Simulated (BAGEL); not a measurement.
# MgNH3S (SMILES [NH2][Mg][SH]) at HF/3-21G (density fitting with qzvpp-jkfit)

Aim: the vertical ionisation energy of MgNH3S at HF/3-21G (density fitting with qzvpp-jkfit), from 2 runs. 

The calculation is run with BAGEL 1.2.2.

4 further runs of the same task are left out: 4 set aside as unsound or not needed.

### 1 Starting point

MgNH3S has 6 atoms, charge 0, and is taken as a singlet. SMILES: `[NH2][Mg][SH]`. Geometry: relaxed at PBE0-D4/def2-TZVP.

Bond lengths: N1–Mg2 1.879 Å, Mg2–S3 2.290 Å, N1–H4 1.009 Å, N1–H5 1.009 Å, S3–H6 1.345 Å. Angles: N1–Mg2–S3 179.2°, Mg2–N1–H4 126.4°, Mg2–N1–H5 126.4°, Mg2–S3–H6 92.8°, H4–N1–H5 107.3°.

### 2 The energy at HF/3-21G (density fitting with qzvpp-jkfit)

input.json reads:

```json
{ "bagel" : [

{
  "title" : "molecule",
  "basis" : "3-21g",
  "df_basis" : "qzvpp-jkfit",
  "angstrom" : "true",
  "geometry" : [
    { "atom" : "N", "xyz" : [      -1.031800,       0.193600,      -1.115500 ] },
    { "atom" : "Mg", "xyz" : [       0.046800,      -0.000500,       0.410900 ] },
    { "atom" : "S", "xyz" : [       1.337700,      -0.230500,       2.288600 ] },
    { "atom" : "H", "xyz" : [      -1.178500,       1.042600,      -1.640300 ] },
    { "atom" : "H", "xyz" : [      -1.568300,      -0.532800,      -1.565300 ] },
    { "atom" : "H", "xyz" : [       2.436200,      -0.536400,       1.575500 ] }
  ]
},

{ "title" : "hf" },

{ "title" : "print", "file" : "orbitals.molden", "orbitals" : "true" }

]}
```

The run is started by

```bash
$ BAGEL_NUM_THREADS=1 BAGEL input.json > input.out
```

Log:

```text
* using 1 threads per process

  ===============================================================
  ===============================================================

  *** Geometry ***

  { "atom" : "N", "xyz" : [     -1.949819,      0.365851,     -2.107989 ] },
  { "atom" : "Mg", "xyz" : [      0.088439,     -0.000945,      0.776488 ] },
  { "atom" : "S", "xyz" : [      2.527887,     -0.435582,      4.324827 ] },
  { "atom" : "H", "xyz" : [     -2.227042,      1.970228,     -3.099718 ] },
  { "atom" : "H", "xyz" : [     -2.963657,     -1.006846,     -2.957988 ] },
  { "atom" : "H", "xyz" : [      4.603751,     -1.013649,      2.977264 ] },

  Number of auxiliary basis functions:      371

  Since a DF basis is specified, we compute 2- and 3-index integrals:
    o Being stored without compression. Storage requirement is 0.005 GB

  Number of basis functions:       41
  Number of electrons      :       38

    * METHOD: MOLECULE                             0.10

  *** RHF ***

  === Nuclear Repulsion ===
   107.9545772252

      * DIIS with orbital gradients will be used.

  === RHF iteration (3-21g) ===
      0       -649.84342161          0.03318789           0.02
      1       -649.94216505          0.01926230           0.01
      2       -649.98314456          0.00146460           0.01
      3       -649.98379588          0.00036151           0.01
      4       -649.98386236          0.00013085           0.02
      5       -649.98387393          0.00002777           0.01
      6       -649.98387447          0.00000457           0.01
      7       -649.98387449          0.00000095           0.01
      8       -649.98387449          0.00000040           0.01
      9       -649.98387449          0.00000015           0.01
     10       -649.98387449          0.00000004           0.01
     11       -649.98387449          0.00000002           0.01
     12       -649.98387449          0.00000001           0.01
    * SCF iteration converged.

    * Permanent dipole moment:
           (    0.366742,    -0.028418,     1.310024) a.u.

    * METHOD: HF                                   0.26

    * METHOD: PRINT                                0.00

  ===============================================================
```

Run time: 0.52 s. Hardware: 1 thread of Intel Xeon 6975P-C (Granite Rapids), shared host.

### 3 The doublet cation

calc.json reads:

```json
{ "bagel" : [

{
  "title" : "molecule",
  "basis" : "3-21g",
  "df_basis" : "qzvpp-jkfit",
  "angstrom" : "true",
  "geometry" : [
    { "atom" : "N", "xyz" : [   -1.031800,    0.193600,   -1.115500 ] },
    { "atom" : "Mg", "xyz" : [    0.046800,   -0.000500,    0.410900 ] },
    { "atom" : "S", "xyz" : [    1.337700,   -0.230500,    2.288600 ] },
    { "atom" : "H", "xyz" : [   -1.178500,    1.042600,   -1.640300 ] },
    { "atom" : "H", "xyz" : [   -1.568300,   -0.532800,   -1.565300 ] },
    { "atom" : "H", "xyz" : [    2.436200,   -0.536400,    1.575500 ] }
  ]
},
{ "title" : "uhf", "charge" : 1, "nopen" : 1 },
{ "title" : "print", "file" : "orbitals.molden", "orbitals" : "true" }

]}
```

The run is started by

```bash
$ BAGEL_NUM_THREADS=1 BAGEL calc.json > calc.out
```

Log:

```text
* using 1 threads per process

  ===============================================================
  ===============================================================

  *** Geometry ***

  { "atom" : "N", "xyz" : [     -1.949819,      0.365851,     -2.107989 ] },
  { "atom" : "Mg", "xyz" : [      0.088439,     -0.000945,      0.776488 ] },
  { "atom" : "S", "xyz" : [      2.527887,     -0.435582,      4.324827 ] },
  { "atom" : "H", "xyz" : [     -2.227042,      1.970228,     -3.099718 ] },
  { "atom" : "H", "xyz" : [     -2.963657,     -1.006846,     -2.957988 ] },
  { "atom" : "H", "xyz" : [      4.603751,     -1.013649,      2.977264 ] },

  Number of auxiliary basis functions:      371

  Since a DF basis is specified, we compute 2- and 3-index integrals:
    o Being stored without compression. Storage requirement is 0.005 GB

  Number of basis functions:       41
  Number of electrons      :       38

    * METHOD: MOLECULE                             0.08

  *** Open-shell HF ***

  === Nuclear Repulsion ===
   107.9545772252

      * DIIS with orbital gradients will be used.

  === UHF iteration (3-21g) ===
      0       -649.51040912          0.06814700           0.03
      1       -649.41670673          0.08878556           0.03
      2       -649.33550970          0.09966955           0.03
      3       -649.68478124          0.02532380           0.03
      4       -649.71599627          0.00720548           0.03
      5       -649.71937410          0.00209661           0.03
      6       -649.72012571          0.00029335           0.03
      7       -649.72020794          0.00008640           0.03
      8       -649.72023492          0.00002470           0.03
      9       -649.72023977          0.00001402           0.03
     10       -649.72024185          0.00000853           0.03
     11       -649.72024270          0.00000342           0.03
     12       -649.72024279          0.00000099           0.03
     13       -649.72024280          0.00000046           0.03
     14       -649.72024281          0.00000019           0.03
     15       -649.72024281          0.00000007           0.03
     16       -649.72024281          0.00000002           0.03
     17       -649.72024281          0.00000001           0.03
    * SCF iteration converged.

    * S^2 (UHF) is 0.7569

    * Permanent dipole moment:
           (    2.422724,    -0.400079,     4.185770) a.u.

    * METHOD: UHF                                  0.54

    * METHOD: PRINT                                0.00

  ===============================================================
```

It took 0.79 s on 1 thread of Intel Xeon 6975P-C (Granite Rapids), shared host.

### 4 Results

At HF/3-21G (density fitting with qzvpp-jkfit):

| quantity | value |
| --- | --- |
| singlet MgNH3S: total energy | -649.98387 Eh |
| singlet MgNH3S: dipole moment | 3.46 D |
| singlet MgNH3S: HOMO energy | -9.54 eV |
| singlet MgNH3S: LUMO energy | 1.39 eV |
| singlet MgNH3S: HOMO–LUMO gap | 10.93 eV |
| doublet cation: total energy | -649.72024 Eh |
| doublet cation: ⟨S²⟩ | 0.757 |
| vertical ionisation energy (to the doublet cation) | 7.174 eV |

What this shows: The vertical ionisation energy comes to 7.17 eV (692 kJ/mol). −ε(HOMO) before ionisation, 9.54 eV, is 2.37 eV above this ionisation energy.
